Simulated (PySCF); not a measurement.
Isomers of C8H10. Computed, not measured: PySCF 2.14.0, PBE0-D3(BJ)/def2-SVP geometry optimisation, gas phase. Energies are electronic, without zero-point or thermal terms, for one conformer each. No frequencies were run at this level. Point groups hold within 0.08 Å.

**Question.** Rank from lowest to highest electronic energy at this level (kcal/mol).
A. 1-methylspiro(2.4)hepta-4,6-diene, `C[C@H]1CC12C=CC=C2`
B. `[CH2:1]=[CH:2]/[CH:3]=[CH:4]/[CH:5]=[CH:6]/[CH:7]=[CH2:8]` with C1–C2–C3–C4 180°, C3–C4–C5–C6 180°, C5–C6–C7–C8 180° (octatetraene)
C. `C#CC(C)=C=C(C)C`

**Answer.** A (0.0), B (15.0), C (47.0).

As drawn, the lowest has a three-membered ring and a quaternary carbon, which the highest lacks; the highest has a C≡C bond and cumulated double bonds, which the lowest lacks.

```
            SMILES      E (Eh)  E rel (kcal/mol)  dipole (D)  point group        A, B, C (MHz)
C[C@H]1CC12C=CC=C2  -310.23161               0.0        1.29           C1     4295, 1654, 1443
   C=C/C=C/C=C/C=C  -310.20766              15.0        0.00          C2h  19526, 569.8, 553.7
   C#CC(C)=C=C(C)C  -310.15667              47.0        1.22           Cs    3182, 1084, 991.2
```

Timing: 3 timed runs behind this (PBE0-D3(BJ)/def2-SVP geometry optimisation; inputs of 18 atoms) needed 35 to 56 s of wall time each, on one thread of Arm Neoverse V1 or Intel Xeon 6975P-C (where recorded). Some hosts were shared with other jobs, which can slow a run.
